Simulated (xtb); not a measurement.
xtb input (GFN2-xTB):

```bash
xtb mol.xyz --gfn 2 --sp --chrg 1 --uhf 1
```
mol.xyz:
```
3

N     -0.00000000    -0.00000000    -1.20500663
N     -0.00000000    -0.00000000    -0.06983899
O      0.00000000     0.00000000     1.11548992
```

End of the output:

```
         :::::::::::::::::::::::::::::::::::::::::::::::::::::
         ::                     SUMMARY                     ::
         :::::::::::::::::::::::::::::::::::::::::::::::::::::
         :: total energy              -9.174396844454 Eh    ::
         :: gradient norm              0.110804660938 Eh/a0 ::
         :: HOMO-LUMO gap              5.955597370053 eV    ::
         ::.................................................::
         :: SCC energy                -9.261703922530 Eh    ::
         :: -> isotropic ES            0.195839779063 Eh    ::
         :: -> anisotropic ES         -0.010852746594 Eh    ::
         :: -> anisotropic XC          0.022506437775 Eh    ::
         :: -> dispersion             -0.000532343135 Eh    ::
         :: repulsion energy           0.087307078076 Eh    ::
         :: add. restraining           0.000000000000 Eh    ::
         :: total charge               1.000000000000 e     ::
         :::::::::::::::::::::::::::::::::::::::::::::::::::::

           -------------------------------------------------
          |                Property Printout                |
           -------------------------------------------------

    * Orbital Energies and Occupations

         #    Occupation            Energy/Eh            Energy/eV
      -------------------------------------------------------------
         1        2.0000           -1.1606984             -31.5842
         2        2.0000           -1.0968128             -29.8458
         3        2.0000           -1.0116581             -27.5286
         4        2.0000           -1.0116581             -27.5286
         5        2.0000           -0.9741385             -26.5077
         6        1.9974           -0.8487784             -23.0964
         7        1.5013           -0.8431402             -22.9430
         8        1.5013           -0.8431402             -22.9430 (HOMO)
         9                         -0.6242760             -16.9874 (LUMO)
        10                         -0.6242760             -16.9874
        11                         -0.2603076              -7.0833
        12                          0.6205561              16.8862
      -------------------------------------------------------------
                  HL-Gap            0.2188642 Eh            5.9556 eV
             Fermi-level           -0.7884217 Eh          -21.4540 eV

     #   Z          covCN         q      C6AA      α(0)
     1   7 N        0.982     0.230    17.220     5.970
Note: The following floating-point exceptions are signalling: IEEE_DENORMAL
normal termination of xtb
     2   7 N        1.904     0.612    13.233     5.393
     3   8 O        0.924     0.158    13.143     4.862

 Mol. C6AA /au·bohr⁶  :        130.060547
 Mol. C8AA /au·bohr⁸  :       2790.439226
 Mol. α(0) /au        :         16.224679

Wiberg/Mayer (AO) data.
largest (>0.10) Wiberg bond orders for each atom

 ---------------------------------------------------------------------------
     #   Z sym  total        # sym  WBO       # sym  WBO       # sym  WBO
 ---------------------------------------------------------------------------
     1   7 N    2.465 --     2 N    2.129     3 O    0.336
     2   7 N    3.878 --     1 N    2.129     3 O    1.749
     3   8 O    2.084 --     2 N    1.749     1 N    0.336
 ---------------------------------------------------------------------------

Topologies differ in total number of bonds
Writing topology from bond orders to xtbtopo.mol

molecular dipole:
                 x           y           z       tot (Debye)
 q only:        0.000       0.000      -0.271
   full:       -0.000      -0.000      -0.046       0.117
molecular quadrupole (traceless):
                xx          xy          yy          xz          yz          zz
 q only:       -0.952       0.000      -0.952       0.000       0.000       1.905
  q+dip:       -0.374       0.000      -0.374       0.000       0.000       0.748
   full:        0.361       0.000       0.361       0.000       0.000      -0.722

           -------------------------------------------------
          | TOTAL ENERGY               -9.174396844454 Eh   |
          | GRADIENT NORM               0.110804660938 Eh/α |
          | HOMO-LUMO GAP               5.955597370053 eV   |
           -------------------------------------------------

------------------------------------------------------------------------
------------------------------------------------------------------------
 total:
 SCF:
```
